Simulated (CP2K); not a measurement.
# AM1 run of CH3PSi (SMILES [SiH3]C#P)

Aim: the energy difference between two shapes of CH3PSi at AM1, from 2 runs. 

The results are computed with CP2K 2026.2.

### Step 1. The structure to begin with

The species is CH3PSi (6 atoms), meant as a singlet with charge 0. SMILES: `[SiH3]C#P`. The shape is that of a GFN2-xTB optimisation.

Bond lengths: Si1–C2 1.847 Å, C2–P3 1.561 Å, Si1–H4 1.465 Å, Si1–H5 1.465 Å, Si1–H6 1.465 Å. Angles: Si1–C2–P3 180.0°, C2–Si1–H4 108.0°, C2–Si1–H5 108.0°, C2–Si1–H6 108.0°, H4–Si1–H5 110.9°, H4–Si1–H6 110.9°, H5–Si1–H6 110.9°.

### Step 2. Energy and gradient at AM1

gas.inp

```
&GLOBAL
 PROJECT gas
 RUN_TYPE ENERGY_FORCE
 PRINT_LEVEL MEDIUM
&END

&FORCE_EVAL
 METHOD QS
 &DFT
  CHARGE 0
  MULTIPLICITY 1
  &QS
   METHOD AM1
   EPS_DEFAULT 1.0E-10
   &SE
    &COULOMB
     CUTOFF [angstrom] 50
     RC_RANGE [angstrom] 0
    &END
    &EXCHANGE
     CUTOFF [angstrom] 50
     RC_RANGE [angstrom] 0
    &END
   &END
  &END
  &POISSON
   PERIODIC NONE
   POISSON_SOLVER ANALYTIC
  &END
  &SCF
   SCF_GUESS ATOMIC
   EPS_SCF 1.0E-07
   MAX_SCF 40
   &OT ON
    MINIMIZER DIIS
    PRECONDITIONER FULL_SINGLE_INVERSE
   &END
   &OUTER_SCF
    EPS_SCF 1.0E-07
    MAX_SCF 10
   &END
  &END
  &PRINT
   &MOMENTS
    PERIODIC F
    REFERENCE COM
    MAX_MOMENT 1
   &END
   &MO_CUBES
    NLUMO 5
    NHOMO -1
    WRITE_CUBE F
   &END
   &HIRSHFELD OFF
   &END
  &END
 &END
 &SUBSYS
  &CELL
   ABC [angstrom] 19.2 19.3 18.4
   PERIODIC NONE
  &END
  &COORD
   Si    -0.390150     0.455330    -0.249090
   C      0.719980    -0.840150     0.459520
   P      1.658490    -1.935110     1.057730
   H     -1.575110    -0.211890    -0.794360
   H      0.346350     1.156750    -1.303760
   H     -0.759570     1.375070     0.829960
  &END
  &TOPOLOGY
   &CENTER_COORDINATES
   &END
  &END
 &END
 &PRINT
  &FORCES ON
  &END
 &END
&END
```

Launch:

```sh
$ OMP_NUM_THREADS=1 cp2k.psmp gas.inp > gas.out
```

Log:

```text
CP2K| version string:                                       CP2K version 2026.2
[...]
 GLOBAL| Method name                                                        CP2K
[...]
 GLOBAL| Run type                                                   ENERGY_FORCE
[...]
                             - Atoms:                                          6
[...]
                             - Spherical basis functions:                     15
[...]
 Number of electrons:                                                         16
[...]
     1 OT DIIS     0.80E-01    0.0     0.34208174       -11.6653579064 -1.17E+01
[...]
    17 OT DIIS     0.80E-01    0.0     0.00000004       -13.9034063082 -2.66E-13
  *** SCF run converged in    17 steps ***
  Core-core repulsion energy [eV]:                            554.35808063799334
  Core Hamiltonian energy [eV]:                              -556.12574789375401
  Two-electron integral energy [eV]:                         -753.12651742225421
  Electronic energy [eV]:                                    -932.68900660488123
  Total energy [eV]:                                         -378.33092596688778
  Atomic reference energy [eV]:                               380.60947281039779
  Heat of formation [kcal/mol]:                                52.54454263507985
[...]
 SE_DIPOLE| Moment [Debye]          1.48625088      -1.73479958       0.94938326
 SE_DIPOLE| Derivative [a.u.]       0.00000000       0.00000000       0.00000000
 *** WARNING in qs_scf_post_se.F:140 :: Printing of MO cube files not ***
 *** implemented for Semi-Empirical method.                           ***
 ENERGY| Total FORCE_EVAL ( QS ) energy [hartree]            -13.903406308229091
 FORCES| Atomic forces [hartree/bohr]
 FORCES|   Atom     x               y               z               |f|
 FORCES|      1  2.24333746E-02 -2.61824215E-02  1.43684689E-02   3.73527561E-02
 FORCES|      2  7.31039619E-02 -8.52646816E-02  4.65275283E-02   1.21569182E-01
 FORCES|      3 -9.49258960E-02  1.10744510E-01 -6.04892324E-02   1.57905729E-01
 FORCES|      4  1.28878176E-03  1.84521604E-03  4.59435801E-04   2.29714212E-03
 FORCES|      5 -1.85817241E-03 -4.05415269E-04  1.31678312E-03   2.31324102E-03
 FORCES|      6 -4.20497516E-05 -7.37207152E-04 -2.18298373E-03   2.30448705E-03
 FORCES| Sum     5.55111512E-17  1.94289029E-16 -2.70616862E-16
 FORCES| Total atomic force                                       3.37732440E-16
[...]
```

It took 1.4 s on 1 thread of Intel Xeon 6975P-C (Granite Rapids), shared host; peak memory 0.19 GiB.

### Step 3. The distorted shape

qs.inp

```
&GLOBAL
 PROJECT qs
 RUN_TYPE ENERGY_FORCE
 PRINT_LEVEL MEDIUM
&END GLOBAL
&FORCE_EVAL
 METHOD QS
 &DFT
  &QS
   METHOD AM1
   EPS_DEFAULT 1.0E-10
   &SE
    &COULOMB
     CUTOFF [angstrom] 50
     RC_RANGE [angstrom] 0
    &END COULOMB
    &EXCHANGE
     CUTOFF [angstrom] 50
     RC_RANGE [angstrom] 0
    &END EXCHANGE
   &END SE
  &END QS
  &POISSON
   PERIODIC NONE
   POISSON_SOLVER ANALYTIC
  &END POISSON
  &SCF
   SCF_GUESS ATOMIC
   EPS_SCF 1.0E-07
   MAX_SCF 40
   &OT
    MINIMIZER DIIS
    PRECONDITIONER FULL_SINGLE_INVERSE
   &END OT
   &OUTER_SCF
    EPS_SCF 1.0E-07
    MAX_SCF 10
   &END OUTER_SCF
  &END SCF
  &PRINT
   &MOMENTS
    PERIODIC F
    REFERENCE COM
    MAX_MOMENT 1
   &END MOMENTS
   &MO_CUBES
    NLUMO 5
    NHOMO -1
    WRITE_CUBE F
   &END MO_CUBES
   &HIRSHFELD OFF
   &END HIRSHFELD
  &END PRINT
 &END DFT
 &SUBSYS
  &CELL
   ABC 19.4 19.3 18.2
   PERIODIC NONE
  &END CELL
  &COORD
   Si    -0.333896     0.486235    -0.249430
   C      0.722934    -0.968749     0.575439
   P      1.686698    -1.954043     0.995927
   H     -1.680769    -0.220978    -0.860300
   H      0.310311     1.159085    -1.205227
   H     -0.730117     1.368032     0.896828
  &END COORD
  &TOPOLOGY
   &CENTER_COORDINATES
   &END CENTER_COORDINATES
  &END TOPOLOGY
 &END SUBSYS
 &PRINT
  &FORCES ON
  &END FORCES
 &END PRINT
&END FORCE_EVAL
```

Launch:

```sh
$ OMP_NUM_THREADS=1 cp2k.psmp -i qs.inp -o qs.out
```

Log:

```text
CP2K| version string:                                       CP2K version 2026.2
[...]
 GLOBAL| Method name                                                        CP2K
[...]
 GLOBAL| Run type                                                   ENERGY_FORCE
[...]
                             - Atoms:                                          6
[...]
                             - Spherical basis functions:                     15
[...]
 Number of electrons:                                                         16
[...]
     1 OT DIIS     0.80E-01    0.0     0.34553243       -11.6783873896 -1.17E+01
[...]
    16 OT DIIS     0.80E-01    0.0     0.00000010       -13.8980789406 -1.95E-13
  *** SCF run converged in    16 steps ***
  Core-core repulsion energy [eV]:                            554.85152953153715
  Core Hamiltonian energy [eV]:                              -557.61183232997632
  Two-electron integral energy [eV]:                         -750.85131624481130
  Electronic energy [eV]:                                    -933.03749045238214
  Total energy [eV]:                                         -378.18596092084488
  Atomic reference energy [eV]:                               380.60947281039779
  Heat of formation [kcal/mol]:                                55.88751627816806
[...]
 SE_DIPOLE| Moment [Debye]          1.32026676      -1.83183185       1.07829510
 SE_DIPOLE| Derivative [a.u.]       0.00000000       0.00000000       0.00000000
 *** WARNING in qs_scf_post_se.F:140 :: Printing of MO cube files not ***
 *** implemented for Semi-Empirical method.                           ***
 ENERGY| Total FORCE_EVAL ( QS ) energy [hartree]            -13.898078940580408
 FORCES| Atomic forces [hartree/bohr]
 FORCES|   Atom     x               y               z               |f|
 FORCES|      1 -4.45647865E-02 -7.63418788E-02  5.70215234E-02   1.05192950E-01
 FORCES|      2  2.48620208E-03  2.02178646E-02 -2.27947140E-02   3.05702835E-02
 FORCES|      3 -2.51279813E-02  1.94932057E-02 -4.70941277E-03   3.21493247E-02
 FORCES|      4  3.80226942E-02  2.03269279E-02  1.72401545E-02   4.64341706E-02
 FORCES|      5  2.67964451E-02  2.30962950E-02 -3.56054361E-02   5.01919853E-02
 FORCES|      6  2.38742638E-03 -6.79241438E-03 -1.11521151E-02   1.32742747E-02
 FORCES| Sum     2.77555756E-17 -1.94289029E-16  0.00000000E+00
 FORCES| Total atomic force                                       1.96261557E-16
[...]
```

Run time: 1.4 s. Hardware: 1 thread of Intel Xeon 6975P-C (Granite Rapids), shared host; peak memory 0.19 GiB.

### Step 4. Results

Level: AM1.

| quantity | value |
| --- | --- |
| first shape: total energy | -13.90341 Eh |
| first shape: dipole moment | 2.47 D |
| first shape: heat of formation at this unrelaxed shape | 52.5 kcal/mol |
| first shape: largest force on an atom | 8.120 eV/Å |
| distorted shape: total energy | -13.89808 Eh |
| distorted shape: dipole moment | 2.50 D |
| distorted shape: heat of formation at this unrelaxed shape | 55.9 kcal/mol |
| distorted shape: largest force on an atom | 5.409 eV/Å |
| energy change with the atoms displaced | 0.145 eV |

What this shows: With the atoms displaced the energy rises by 0.14 eV (14.0 kJ/mol). The first shape isn't relaxed at this level, so the change isn't measured from a minimum. The largest force (first shape) is 8.12 eV/Å: the shape isn't a stationary point for this species at this level. Mulliken charges (first shape) run from -0.53 on C2 to +0.90 on Si1.
